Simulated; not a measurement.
A run for the program: R-CCSD(T)/aug-cc-pVDZ on NH3 (SMILES N).

Input:
```yaml
crystal:
  periodic: [false, false, false]
  atoms:
    - {symbol: N, position_ang: [-0.16115346, 0.09474955, 2.75414141]}
    - {symbol: H, position_ang: [-1.04641004, 0.39841009, 3.14328773]}
    - {symbol: H, position_ang: [0.05519379, -0.81253953, 3.15138613]}
    - {symbol: H, position_ang: [0.55119255, 0.74439906, 3.06813275]}
basis:
  gaussian:
    orbitals: aug-cc-pVDZ
magnetization: {spin_polarized: false}
correlation: {method: ccsd_t, electrons: outside_noble_gas}
scf: {lower_state_search: off}
```

### Question
Give the final energy of this run.

### Answer
-56.4252 hartree (reference determinant -56.2053, T1 diagnostic 0.010).
